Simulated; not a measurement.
Program: an electronic-structure code.

input.yaml

```yaml
crystal:
  periodic: [false, false, false]
  atoms:
    - { symbol: "N", position_ang: [-0.640898, 1.062103, -0.303671] }
    - { symbol: Al, position_ang: [0.626173, -0.498552, -0.19036] }
    - { symbol: S, position_ang: [0.009261, -1.662698, 1.510368] }
    - { symbol: H, position_ang: [-1.206898, 1.052993, -1.172848] }
    - { symbol: H, position_ang: [-0.150136, 1.975681, -0.313861] }
    - { symbol: H, position_ang: [-1.320116, 1.109456, 0.477681] }
    - { symbol: H, position_ang: [1.690151, -0.442307, -1.345491] }
    - { symbol: H, position_ang: [0.992474, -2.596686, 1.338183] }
total_charge: 1
basis:
  gaussian: { orbitals: def2-SVP }
hamiltonian:
  xc: pbe
  dispersion: d4
neb:
  order_check: false
  images: 8
  f_tol: 0.05
  max_iterations: 8
  climbing: false
  final_atoms:
    - { symbol: "N", position_ang: [-1.20475993, 0.85824075, -0.20065256] }
    - { symbol: Al, position_ang: [0.04319654, -0.31608388, 0.10937471] }
    - { symbol: S, position_ang: [1.06947281, -2.0485233, 0.82850313] }
    - { symbol: H, position_ang: [-1.06642453, 1.82667313, -0.5106177] }
    - { symbol: H, position_ang: [1.73909576, 0.34068674, -0.89570635] }
    - { symbol: H, position_ang: [-2.19745602, 0.6963292, 0.00788999] }
    - { symbol: H, position_ang: [1.17547982, 0.5999729, -1.38182866] }
  initial_path: idpp
```

Run as:

```bash
$ dft run input.yaml --threads 1 --pin off --max-ram 2048MiB --backend cpu --events-out ev --progress --plain --runs-dir out
```

**Question.** Does this input run?

**Answer.** The program refused the input.

```
Error: invalid value for `neb.final_atoms`: lists 7 atoms but crystal.atoms has 8 — the final endpoint must contain the same atoms in the same order
```

The PBE-D4/def2-SVP path search behind this (8 atoms in its input) lasted 0.03 s of wall time on one thread of Arm Neoverse V2. The host was shared, so the time is rough. The program was a development build.
